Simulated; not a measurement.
How the bulk modulus of zinc-blende CdS (metastable phase) moves with the method

No measured value is used here.

```csv
level (code),value (GPa),cell (Å³/atom)
LDA,68.0,23.85
PBE,53.4,26.02
rVV10,55.3,26.12
r²SCAN,(withheld),25.38
HSE06,59.4,25.49
Hartree–Fock,(withheld),27.52
```

### Question
What belongs in the gaps?

### Answer

- r²SCAN, value (GPa): 60.5
- Hartree–Fock, value (GPa): 56.2

Hartree–Fock gives the largest cell of these levels, as it leaves out electron correlation. Each level is taken at its own relaxed cell. Cutoffs and k meshes differ between the levels. The program's density-functional and Hartree–Fock values are scalar-relativistic unless marked +SOC, with PAW data made under PBE.
